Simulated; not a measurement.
Reactions of C₄H₄O₂, SMILES `C=C1OCC1=O`.

Calculated with an electronic-structure code (gas phase, PBE0-D4/def2-TZVP geometries, no zero-point term in ΔE). CCSD(T)/CBS adds triple-zeta CCSD(T) − MP2 to the extrapolated MP2 energy (def2 sets, frozen cores). This one scheme is used for every species, atoms too. For atomizations the MP2-based limit and the directly extrapolated one differ by several kJ/mol either way, and by 10 to 25 for some Ge, Se and Sn compounds, so smaller differences from it don't rank the levels. Functionals use def2-TZVPP. Open shells (•) are unrestricted, without spin–orbit coupling. Spin–orbit coupling would lower the free atoms: a little for C, O. Each species was taken in one conformer, which may not be the lowest.

```tsv
reaction	CCSD(T)/CBS(def2) (kJ/mol)
`C=C1OCC1=O` → `OC=C=C1CO1`	?
`C=C1OCC1=O` → `C#CCOC=O`	10
`C=C1OCC1=O` → `C=C1CC(=O)O1`	-83
`C=C1OCC1=O` → `C#CCC(=O)O`	-56
`C=C1OCC1=O` → `Oc1ccco1`	-101
`C=C1OCC1=O` → `C#CC(=O)OC`	5
`C=C1OCC1=O` → `O=C1C=CCO1`	-157
`C=C1OCC1=O` → 4 C• + 4 H• + 2 O•	?
```

(1) Fill in the missing values. (Best estimate.)

Largest T1 diagnostic: 0.016, for `C#CC(=O)OC`.

Results:

(1) Computed: `C=C1OCC1=O` → `OC=C=C1CO1`: +163.0 kJ/mol; `C=C1OCC1=O` → 4 C• + 4 H• + 2 O•: +4474.4 kJ/mol.

Wall times of runs on species here (10 atoms): PBE0-D4/def2-TZVPP single point (8 runs), 1.3 to 3.2 s each on 2 to 4 threads; PBE0-D4/def2-TZVP vibrational analysis (6 runs), 74 s to 2.5 min each on 4 threads. They ran on various AMD EPYC, Arm Neoverse and Intel Xeon processors (where recorded). Some hosts were shared, so the times are rough. The program was a development build.
